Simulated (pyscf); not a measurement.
[O–Ti(Cl)(Cl)–Cl]• + hydrogen (H₂) → HO–Ti(Cl)(Cl)–Cl + H atom (H•) (hydrogen abstraction; doublet surface; H–H broken, H–O formed). Single points on ωB97X-D3(BJ)/def2-SVP structures (PySCF, gas phase). Energies in kcal/mol from the separated reactants.

```json
[
 {"level": "ωB97X-D3(BJ)/def2-TZVP", "barrier": "___", "reaction energy": "___"},
 {"level": "PBE/def2-TZVP", "barrier": "-0.9", "reaction energy": "-15.5"},
 {"level": "r²SCAN/def2-TZVP", "barrier": "___", "reaction energy": "-14.7"},
 {"level": "B3LYP-D3(BJ)/def2-TZVP", "barrier": "0.1", "reaction energy": "-14.3"},
 {"level": "PBE0-D3(BJ)/def2-TZVP", "barrier": "-0.4", "reaction energy": "-20.0"},
 {"level": "HF/def2-TZVP", "barrier": "14.0", "reaction energy": "-13.5"}
]
```

Task: Some entries are withheld; supply them.

Result: 
- ωB97X-D3(BJ)/def2-TZVP, barrier: 1.1
- ωB97X-D3(BJ)/def2-TZVP, reaction energy: -19.5
- r²SCAN/def2-TZVP, barrier: -0.3

At PBE, r²SCAN, PBE0-D3(BJ) this geometry lies under the reactants; these are single points on another level's saddle, and these levels' own saddles were not located. A saddle can lie under the separated reactants where they first form a weakly bound complex. One saddle was located; it need not be the lowest between these sides. The angle at the transferred H is 150°. The open-shell titanium species are treated with a single determinant here, which may not suffice; other states, and whether the spin sits on metal or ligand, were not checked.
